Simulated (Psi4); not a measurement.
# CHF3 (trifluoromethane) at r2SCAN/def2-TZVP (density fitting, sweep point 7)

Wanted: the energy of CHF3 (trifluoromethane). The job is set up through a Python script.

The results are computed with Psi4 1.11.

1 further run of the same task is left out (set aside as unsound or not needed).

## 1. The structure to begin with

The species is CHF3 (5 atoms), meant as a singlet with charge 0. As SMILES, `FC(F)F`. Geometry: relaxed at GFN2-xTB.

Bond lengths: F1–C2 1.328 Å, C2–F3 1.328 Å, C2–F4 1.328 Å, C2–H5 1.104 Å. Angles: F1–C2–F3 108.4°, F1–C2–F4 108.4°, F3–C2–F4 108.4°, F1–C2–H5 110.5°, F3–C2–H5 110.5°, F4–C2–H5 110.5°.

## 2. A single-point energy at r2SCAN/def2-TZVP (density fitting, sweep point 7)

File job.py:

```python
import psi4

psi4.set_memory(1600000000)
psi4.set_num_threads(1)
psi4.core.set_output_file('run.log', False)

m = psi4.geometry("""
0 1
F     -0.667670    -0.332390     1.075060
C      0.018950     0.054610     0.006800
F      1.042420    -0.774930    -0.157420
F     -0.771270    -0.038770    -1.056390
H      0.377570     1.091490     0.131950
symmetry c1
""")

options = {'basis': 'def2-TZVP', 'scf_type': 'df', 'guess': 'sapgau'}
psi4.set_options(options)

E = psi4.energy('r2scan')
print(f'r2scan energy: {E:.10f} Eh')
```

Run with:

```
$ python job.py
```

run.log:

```text
=> Loading Basis Set <=

    Name: DEF2-TZVP
    Role: ORBITAL
    Keyword: BASIS

         ---------------------------------------------------------
                                   SCF
                              RKS Reference
                        1 Threads,   1525 MiB Core
         ---------------------------------------------------------

  ==> Geometry <==

    Molecular point group: c1
    Full point group: C1

    Geometry (in Angstrom), charge = 0, multiplicity = 1:

       Center              X                  Y                   Z               Mass
    ------------   -----------------  -----------------  -----------------  -----------------
         F           -0.568741112529    -0.046423411930     1.109650585143    18.998403162730
         C            0.117878887471     0.340576588070     0.041390585143    12.000000000000
         F            1.141348887471    -0.488963411930    -0.122829414857    18.998403162730
         F           -0.672341112529     0.247196588070    -1.021799414857    18.998403162730
         H            0.476498887471     1.377456588070     0.166540585143     1.007825032230

  Running in c1 symmetry.

  Rotational constants: A =      0.34820  B =      0.34814  C =      0.19125 [cm^-1]
  Rotational constants: A =  10438.85332  B =  10437.01953  C =   5733.48372 [MHz]
  Nuclear repulsion =  134.276546019310217

  Charge       = 0
  Multiplicity = 1
  Electrons    = 34
  Nalpha       = 17
  Nbeta        = 17

  ==> Algorithm <==

  SCF Algorithm Type is DF.
  DIIS enabled.
  MOM disabled.
  Fractional occupation disabled.
  Guess Type is SAPGAU.
  Energy threshold   = 1.00e-06
  Density threshold  = 1.00e-06
  Integral threshold = 1.00e-12

  ==> Primary Basis <==

  Basis Set: DEF2-TZVP
    Blend: DEF2-TZVP
    Number of shells: 48
    Number of basis functions: 130
    Number of Cartesian functions: 150
    Spherical Harmonics?: true
    Max angular momentum: 3

  ==> DFT Potential <==

   => LibXC <=

    Version 7.1.2

   => Composite Functional: R2SCAN <=

    r2SCAN Meta-GGA XC Functional  (0.1021/acs.jpclett.0c02405)

    Deriv               =              1
    GGA                 =           TRUE
    Meta                =           TRUE

    Exchange Hybrid     =          FALSE
    MP2 Hybrid          =          FALSE

   => Exchange Functionals <=

    1.0000   XC_MGGA_X_R2SCAN

   => Correlation Functionals <=

    1.0000   XC_MGGA_C_R2SCAN

   => LibXC Density Thresholds  <==

    XC_MGGA_C_R2SCAN:  1.00E-15
    XC_MGGA_X_R2SCAN:  1.00E-11

   => Molecular Quadrature <=

    Radial Scheme          =       TREUTLER
    Pruning Scheme         =           NONE
    Nuclear Scheme         =       TREUTLER

    Blocking Scheme        =         OCTREE
    BS radius alpha        =              1
    Pruning alpha          =              1
    Radial Points          =             75
    Spherical Points       =            302
    Total Points           =         109651
    Total Blocks           =            873
    Max Points             =            256
    Max Functions          =            127
    Weights Tolerance      =       1.00E-15

   => Loading Basis Set <=

    Name: (DEF2-TZVP AUX)
    Role: JKFIT
    Keyword: DF_BASIS_SCF

   => Loading Basis Set <=

    Name: SAP_HELFEM_LARGE
    Role: ORBITAL
    Keyword: SAPGAU_BASIS

  ==> Integral Setup <==

  DFHelper Memory: AOs need 0.045 GiB; user supplied 0.286 GiB.
  SCF_SUBTYPE=INCORE selected. In-core MEM_DF algorithm will be used.
  Using in-core AOs.

  ==> MemDFJK: Density-Fitted J/K Matrices <==

    J tasked:                   Yes
    K tasked:                    No
    wK tasked:                   No
    Memory [MiB]:               292
    Algorithm:                 Core
    Schwarz Cutoff:           1E-12
    Mask sparsity (%):       1.2544
    Fitting Condition:        1E-10

   => Auxiliary Basis Set <=

  Basis Set: (DEF2-TZVP AUX)
    Blend: DEF2-UNIVERSAL-JKFIT
    Number of shells: 106
    Number of basis functions: 324
    Number of Cartesian functions: 388
    Spherical Harmonics?: true
    Max angular momentum: 4

  Cached 100.0% of DFT collocation blocks in 0.832 [GiB].

  Minimum eigenvalue in the overlap matrix is 1.9444701791E-03.
  Reciprocal condition number of the overlap matrix is 3.1730932296E-04.
    Using symmetric orthogonalization.

  ==> Pre-Iterations <==

   -------------------------------------------------------
    Irrep   Nso     Nmo     Nalpha   Nbeta   Ndocc  Nsocc
   -------------------------------------------------------
     A        130     130      17      17      17       0
   -------------------------------------------------------
    Total     130     130      17      17      17       0
   -------------------------------------------------------

  ==> Iterations <==

                           Total Energy        Delta E     RMS |[F,P]|

   @DF-RKS iter   1:  -338.01731468028157   -3.38017e+02   6.61492e-03 DIIS/ADIIS
   @DF-RKS iter   2:  -338.02740340097563   -1.00887e-02   5.75897e-03 DIIS/ADIIS
   @DF-RKS iter   3:  -338.24828955803764   -2.20886e-01   5.88062e-04 DIIS/ADIIS
   @DF-RKS iter   4:  -338.24933687626975   -1.04732e-03   4.68841e-04 DIIS/ADIIS
   @DF-RKS iter   5:  -338.25036677152923   -1.02990e-03   2.67871e-05 DIIS
   @DF-RKS iter   6:  -338.25036998919705   -3.21767e-06   2.84945e-06 DIIS
   @DF-RKS iter   7:  -338.25037003354311   -4.43461e-08   6.34225e-07 DIIS
  Energy and wave function converged.

  ==> Post-Iterations <==

   Electrons on quadrature grid:
      Ntotal   =   34.0000054274 ; deviation = 5.427e-06

    Orbital Energies [Eh]
    ---------------------

    Doubly Occupied:

       1A    -24.526950     2A    -24.526909     3A    -24.526792
       4A    -10.284070     5A     -1.287660     6A     -1.198626
       7A     -1.198457     8A     -0.686473     9A     -0.573049
      10A     -0.563416    11A     -0.563356    12A     -0.436479
      13A     -0.436465    14A     -0.400362    15A     -0.400285
      16A     -0.377615    17A     -0.362240

    Virtual:

      18A      0.073853    19A      0.101439    20A      0.101547
      21A      0.137254    22A      0.226678    23A      0.248016
      24A      0.248160    25A      0.295335    26A      0.435497
      27A      0.498412    28A      0.498461    29A      0.537971
      30A      0.537979    31A      0.541523    32A      0.700340
      33A      0.714119    34A      0.714146    35A      0.802591
      36A      0.819353    37A      0.819374    38A      0.889945
      39A      0.889951    40A      0.913896    41A      0.951698
      42A      0.984909    43A      0.984985    44A      1.372786
      45A      1.556183    46A      1.556227    47A      1.594667
      48A      1.812988    49A      1.827375    50A      1.827478
      51A      1.861777    52A      1.910169    53A      1.910249
      54A      2.104861    55A      2.231142    56A      2.231170
      57A      2.304033    58A      2.304445    59A      2.367288
      60A      2.441600    61A      2.441626    62A      2.468706
      63A      2.569756    64A      2.680374    65A      2.680399
      66A      2.869030    67A      2.963990    68A      2.964038
      69A      3.121231    70A      3.129117    71A      3.129301
      72A      3.164314    73A      3.164377    74A      3.287601
      75A      3.379641    76A      3.379731    77A      3.499378
      78A      3.692672    79A      3.692698    80A      3.778365
      81A      3.778798    82A      3.783016    83A      3.841098
      84A      3.907528    85A      3.907660    86A      3.967992
      87A      4.209791    88A      4.902813    89A      5.148229
      90A      5.148558    91A      6.882368    92A      6.919138
      93A      6.919159    94A      6.921808    95A      6.923243
      96A      6.923283    97A      6.932757    98A      6.932796
      99A      6.936384   100A      7.055370   101A      7.056166
     102A      7.056197   103A      7.146365   104A      7.146480
     105A      7.240150   106A      7.428005   107A      7.428324
     108A      7.497752   109A      7.648910   110A      7.678592
     111A      7.678638   112A      8.331042   113A      8.331135
     114A      8.369857   115A      8.468264   116A      8.468467
     117A      8.526511   118A      8.794708   119A      8.812883
     120A      8.812978   121A      8.927271   122A      9.006611
     123A      9.062321   124A      9.062638   125A      9.107586
     126A      9.107648   127A     22.754301   128A     56.950220
     129A     56.950465   130A     57.136480

    Final Occupation by Irrep:
              A
    DOCC [    17 ]
    NA   [    17 ]
    NB   [    17 ]

  @DF-RKS Final Energy:  -338.25037003354311

   => Energetics <=

    Nuclear Repulsion Energy =            134.2765460193102172
    One-Electron Energy =                -736.3903773315139460
    Two-Electron Energy =                 300.9612128494618446
    DFT Exchange-Correlation Energy =     -37.0977515708012078
    Empirical Dispersion Energy =           0.0000000000000000
    VV10 Nonlocal Energy =                  0.0000000000000000
    Total Energy =                       -338.2503700335431063

Computation Completed

Properties will be evaluated at   0.000000,   0.000000,   0.000000 [a0]

Properties computed using the SCF density matrix

 Multipole Moments:

 ------------------------------------------------------------------------------------
     Multipole            Electronic (a.u.)      Nuclear  (a.u.)        Total (a.u.)
 ------------------------------------------------------------------------------------

 L = 1.  Multiply by 2.5417464519 to convert [e a0] to [Debye]
 Dipole X            :         -0.3506667            0.5407870            0.1901203
 Dipole Y            :         -1.0147844            1.5631890            0.5484046
 Dipole Z            :         -0.1218683            0.1891236            0.0672553
 Magnitude           :                                                    0.5843087

 ------------------------------------------------------------------------------------

	total time  =         10 seconds =       0.17 minutes
```

On the terminal:

```text
r2scan energy: -338.2503700335 Eh
```

Run time: 11 s. Hardware: 1 thread of Intel Xeon Platinum 8175M at 2.50GHz (Skylake/Cascade Lake), shared host; peak memory 1.1 GiB.

## 3. Results

At r2SCAN/def2-TZVP (density fitting, sweep point 7):

| quantity | value |
| --- | --- |
| total energy | -338.25037 Eh |
| dipole moment | 1.49 D |
| HOMO energy | -9.86 eV |
| LUMO energy | 2.01 eV |
| HOMO–LUMO gap | 11.87 eV |
